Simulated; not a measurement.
Reactions of C4H6O (`C=CC(=C)O`).

Gas-phase electronic energies from the program, PBE0-D4/def2-TZVP geometries. CCSD(T)/CBS adds triple-zeta CCSD(T) − MP2 to the extrapolated MP2 energy (def2 sets, frozen cores). This one scheme is used for every species. Functionals use def2-TZVPP. B3LYP here is the variant with VWN-RPA as its local correlation; programs differ in this. One conformer a species, not always the lowest.

| reaction | HF/CBS(def2) (kJ/mol) | B3LYP-D4 (kJ/mol) | ωB97M-V (kJ/mol) |
| --- | --- | --- | --- |
| `C=CC(=C)O` + CH₃SH → `C=C(O)CS` + `C=C` | 21 | 22 | 17 |
| `C=CC(=C)O` + `FCS` → `C=C(O)SCF` + `C=C` | 40 | 27 | 24 |
| `C=CC(=C)O` + NH₃ → `C=CC(=C)N` + H₂O | -4 | -10 | -9 |
| `C=CC(=C)O` + `CF` → `C=CC(=C)CF` + H₂O | -18 | -23 | -27 |
| `C=CC(=C)O` → `CC1(O)C=C1` | 158 | 153 | 134 |

**Question.** Give the CCSD(T)/CBS values in the same order. (An estimate is asked.)

**Answer.** Computed: 18, 26, -14, -36, 139 kJ/mol.

Largest T1 diagnostic: 0.013, for `C=C(O)SCF`.

Wall-clock times of runs on species here: CCSD(T)/def2-TZVPP single point (12 runs), 0.3 s to 6.1 min each. They ran on 2 to 4 threads of various AMD EPYC, Arm Neoverse and Intel Xeon processors (where recorded), plus one NVIDIA H100 GPU for one of the runs. Some shared hosts and GPUs; development build.
